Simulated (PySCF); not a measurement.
C$_{2}$H$_{5}$S (SMILES [CH2-]SC), charge -1, singlet, at a GFN2-xTB geometry (in this run its highest filled SCF level lies above zero, so its values depend strongly on the basis, on diffuse functions most of all). Base run: PBE/def2-SV(P) (PySCF).

Input for PySCF:
```python
from pyscf import gto, scf, dft

mol = gto.M(
    atom='''
C     0.000708    1.571299   -0.363228
S    -0.000991    0.130738    0.536576
C     0.000784   -1.561197   -0.442108
H     0.907034    1.716463   -0.964811
H    -0.903377    1.716504   -0.968163
H    -0.000609   -2.352947    0.300181
H    -0.891040   -1.616197   -1.061855
H     0.894894   -1.616237   -1.058548
''',
    basis='def2-sv(p)',
    charge=-1,
    spin=0,
    verbose=4,
)

mf = dft.RKS(mol)
mf.xc = 'pbe'
mf.kernel()
```

The base run was repeated with changes; each row names its change, and settings that it needs were set with it.

| change | ΔE vs base (eV) | <S^2> | SCF cycles | outcome |
|---|---|---|---|---|
| base | 0.00 | 0.000 | 11 | converged |
| charge = 0; multiplicity = 4 | 5.69 | 3.755 | 11 | converged |
| charge = -1; multiplicity = 5 | 8.90 | 6.004 | 13 | converged |
| charge = -1; multiplicity = 3 | 3.85 | 2.003 | 12 | converged |
| charge = -2; multiplicity = 2 | 8.03 | 0.751 | 13 | converged |
| charge = 0; multiplicity = 2; reference = restricted open-shell | - | - | 50 | not converged |
| charge = -1; multiplicity = 5; reference = restricted open-shell | - | - | 14 | not converged |
| charge = 1; multiplicity = 1 | - | - | 50 | not converged |
| charge = 0; multiplicity = 4; reference = restricted open-shell | ___ | 3.750 | 11 | converged |
| reference = unrestricted | 0.00 | 0.000 | 11 | converged |
| charge = 0; multiplicity = 2 | 0.90 | 0.755 | 11 | converged |

Problem. One entry is withheld; supply it.

Solution. 
- charge = 0; multiplicity = 4; reference = restricted open-shell, ΔE vs base (eV): 5.75

Open shells are given as the SCF converged; they aren't shown to be the lowest states, and a large step between rows can be another state.

All states are at the same geometry, so the differences are vertical. Another spin state of an ion may lie lower. Anions depend strongly on diffuse functions, and one that lies above the neutral species isn't bound at this level. A row whose <S^2> is well above S(S+1) is a mixture of spin states.
